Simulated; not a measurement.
Species: N₂O, net charge -1, doublet state. 
Structure (B3LYP-D3(BJ)/def2-TZVP minimum search):
```xyz
3

N     -0.0270     0.1527    -1.1784
N      0.0610    -0.3325    -0.0951
O     -0.0297     0.1572     1.1143
```
Charge -1, spin multiplicity 2.

Computed values are from the program. Correlated levels leave the core frozen unless marked. Open shells are spin-unrestricted. Spin-orbit coupling is left out. Non-relativistic. CBS(X,Y): correlation extrapolated as X^-3; Hartree-Fock from the larger set. [CCSD(T)-MP2]/basis is that difference in the basis named.

| Item | Result |
|---|---|
| total energy | -184.4897 Eh at RI-MP2/CBS(aug-cc-pVTZ,aug-cc-pVQZ)+[CCSD(T)-MP2]/aug-cc-pVTZ |
| zero-point energy | 19.9 kJ/mol at B3LYP-D3(BJ)/def2-TZVP, harmonic |
| highest harmonic wavenumber | 1684 cm⁻¹ at B3LYP-D3(BJ)/def2-TZVP |
| T1 diagnostic | 0.043 at CCSD/cc-pVQZ |
